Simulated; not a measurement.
Two isomers of C2H9N3: A = `NCC(N)N`, B = `NCNCN`.

Computed with an electronic-structure code on PBE0-D4/def2-TZVP structures; ΔE is electronic, products minus reactants. CCSD(T)/CBS adds triple-zeta CCSD(T) − MP2 to the extrapolated MP2 energy (def2 sets, frozen cores). DFT in def2-TZVPP. B3LYP here is the variant with VWN-RPA as its local correlation; programs differ in this. Each species was taken in one conformer, which may not be the lowest.

A:

Z-matrix (Å, degrees):
```
C
C 1 1.528
N 1 1.446 2 115.0
H 1 1.096 2 107.5 3 121.8
H 1 1.095 2 109.4 3 -123.1
N 2 1.457 1 108.7 3 178.7
N 2 1.446 1 109.0 3 -59.1
H 2 1.103 1 107.8 3 55.8
H 3 1.013 1 110.2 2 -68.2
H 3 1.015 1 108.1 2 47.6
H 6 1.013 2 110.9 1 -172.7
H 6 1.014 2 111.1 1 -53.5
H 7 1.015 2 108.9 1 -76.3
H 7 1.012 2 111.6 1 165.2
```

B:

```xyz
14

N    -0.238   -1.040    2.204
C    -0.633   -0.168    1.130
N     0.275   -0.175   -0.007
C    -0.202    0.604   -1.140
N     0.621    0.499   -2.315
H     0.585   -0.689    2.676
H    -0.010   -1.956    1.836
H    -1.611   -0.491    0.756
H    -0.779    0.838    1.556
H     1.183    0.175    0.284
H    -0.311    1.676   -0.907
H    -1.205    0.235   -1.378
H     1.509    0.967   -2.184
H     0.817   -0.475   -2.511
```

(1) Which isomer does CCSD(T)/CBS put lower? Give the gap. (Best estimate.)

(2) Give E(B) − E(A) in kJ/mol with B3LYP, ωB97M-V, PBE-D4, B2PLYP, HF/def2-TZVPP, CCSD(T)/def2-TZVPP, B3LYP-D4. (An estimate is asked.)

Largest T1 diagnostic: 0.009.

Answers

(1) The program gave: A, by 33.3 kJ/mol.

(2) The calculation gave: B3LYP 23.8, ωB97M-V 32.0, PBE-D4 28.2, B2PLYP 27.6, HF/def2-TZVPP 22.8, CCSD(T)/def2-TZVPP 31.8, B3LYP-D4 27.5. None reverses the order clearly.

The D4 term adds +3.7 kJ/mol with B3LYP and +1.9 kJ/mol with PBE0; it sums over pairs of atoms, weighted by their polarisabilities, and B3LYP, whose exchange is more repulsive, gets the larger term. In def2-TZVPP, CCSD(T) changes the Hartree–Fock value by +9.0 kJ/mol (the triples alone add +0.9 kJ/mol) and MP2 changes it by +11.2 kJ/mol.

Wall-clock times of runs on species here (14 atoms): PBE-D4/def2-TZVPP single point (2 runs), 2.7 to 3.1 s each; PBE0-D4/def2-TZVPP single point (2 runs), 2.9 to 3.3 s each; B97M-V/def2-TZVPP single point, 11 s; wB97M-V/def2-TZVPP single point (2 runs), 12 s each; PBE0-D4/def2-TZVP vibrational analysis, 3.4 min; CCSD(T)/def2-TZVPP single point (2 runs), 4.9 to 5.1 min each. They ran on 4 threads of Arm Neoverse V1 (where recorded). Some hosts were shared, and the program was a development build.
